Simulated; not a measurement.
The input, for the program:

```yaml
crystal:
  periodic: [false, false, false]
  atoms:
    - {symbol: Ge, position_ang: [0.000000, -0.009483, 0.282279]}
    - {symbol: O, position_ang: [0.000000, 0.095570, -1.315271]}
    - {symbol: H, position_ang: [1.259685, -0.757950, 0.759701]}
    - {symbol: H, position_ang: [0.000000, 1.445876, 0.757153]}
    - {symbol: H, position_ang: [-1.259685, -0.757950, 0.759701]}
    - {symbol: H, position_ang: [0.000000, -0.763545, -1.741978]}
basis:
  gaussian: {orbitals: cc-pVTZ}
hamiltonian: {xc: {name: B2PLYP}}
correlation: {electrons: outside_noble_gas}
```

```sh
$ dft run in.yaml --threads 2 --pin off --events-out ev --progress --plain --max-ram 16896MiB --backend cuda --devices 0, --max-vram 18GiB
```

The program prints:

```
763 factors; integrals over basis functions are off by at most 1.1e-3 eV
mean field evaluation 1: about -58612.7908 eV, gradient 4.6e1 eV
mean field evaluation 2: about -58612.8184 eV, gradient 4.6e1 eV
mean field evaluation 4: about -58616.0589 eV, gradient 2.3e0 eV
mean field evaluation 8: about -58616.0715 eV, gradient 1.5e-1 eV
mean field evaluation 16: about -58616.0715 eV, gradient 5.0e-6 eV
mean field -58616.07152862 eV, -2154.1008972765 hartree, gradient 5.0e-6 eV, S^2 0.000000; 0 other end points of the search recorded, 0 dependent functions left out
15 core orbitals not correlated: weight in the atoms' cores, before any rotation towards them, 0.955 or more for the frozen orbitals, at most 0.042 for the correlated occupied ones
reference -58616.07165979 eV, -2154.1009020970 hartree; 7, 7 occupied and 107, 107 virtual orbitals, 763 factors
second order -12.14976042 eV of doubles, -0.00000000 eV of singles
Total energy: -58619.35209510 eV, -2154.2214558712 hartree
```

Ran on 2 threads of AMD EPYC 7R13 with a shared H100 80 GB, shared host: 1.5 s wall, 0.82 GiB peak host memory.
